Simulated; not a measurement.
The program was given this input for H2 in its triplet state, an excited state (the ground state is a singlet):
Input:
```yaml
crystal:
  periodic: [false, false, false]
  atoms:
    - {symbol: H, position_ang: [0.00000000, 0.00000000, 0.36858300]}
    - {symbol: H, position_ang: [0.00000000, 0.00000000, -0.36858300]}
basis:
  gaussian:
    orbitals: def2-SVP
magnetization: {spin_polarized: true, initial_magnetization: 2}
correlation: {method: mp2}
```

### Question
Give the number of basis functions at the level MP2/def2-SVP.

### Answer
10

### Question
What is the computed total energy (MP2/def2-SVP)?

### Answer
-0.7679 Eh

### Question
Predict the MP2 correlation energy from MP2/def2-SVP.

### Answer
-0.0030 Eh
